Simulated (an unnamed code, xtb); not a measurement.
Bonds broken one at a time in the series acetyl-X. Gas-phase values, no solvent. One relaxed conformer stands for each flexible species; it need not be the lowest. Strings in code marks are SMILES.

Quantity: homolytic bond dissociation enthalpy at 298 K (no spin–orbit term), in kcal/mol. The restricted reference of `CC(=O)C=O` is unstable towards unrestricted orbitals. Thermal and zero-point terms are GFN2-xTB rigid-rotor harmonic values (xtb).

Level 1: frozen-core MP2/cc-pVTZ // PBE-D3(BJ)/def2-TZVP (unnamed code)
Level 2: HF/cc-pVTZ // PBE-D3(BJ)/def2-TZVP (unnamed code)

```tsv
species	level 1	level 2
C–C bond of `CC(N)=O`, giving `N[C]=O` and `[CH3]`	89.6	(withheld)
C–C bond of `CC(=O)O` (O–C–O–H torsion 0°), giving `O=[C]O` (O–C–O–H torsion 0°) and `[CH3]`	97.7	69.6
C–C bond of `C[C](=O)[GeH3]`, giving `O=[C][GeH3]` and `[CH3]`	78.0	(withheld)
C–C bond of `CC=O`, giving `[CH3]` and `[CH]=O`	86.2	60.1
C–C bond of `[C-]#[N+]C(C)=O`, giving `[C-]#[N+][C]=O` and `[CH3]`	98.7	(withheld)
C–C bond of `CC(=O)C=O` (O–C–C–O torsion 180°), giving `C[C]=O` and `[CH]=O`	74.9	52.5
O–C bond of `COC(C)=O` (C–O–C–O torsion 1°), giving `C[C]=O` and `C[O]`	107.9	(withheld)
C–Se bond of `CC(=O)[SeH]` (O–C–Se–H torsion 0°), giving `C[C]=O` and `[SeH]`	67.6	33.6
```

### Question
Complete the blanks.

### Answer

- C–C bond of `CC(N)=O`, giving `N[C]=O` and `[CH3]`, level 2: 61.8
- C–C bond of `C[C](=O)[GeH3]`, giving `O=[C][GeH3]` and `[CH3]`, level 2: 48.3
- C–C bond of `[C-]#[N+]C(C)=O`, giving `[C-]#[N+][C]=O` and `[CH3]`, level 2: 68.3
- O–C bond of `COC(C)=O` (C–O–C–O torsion 1°), giving `C[C]=O` and `C[O]`, level 2: 66.5
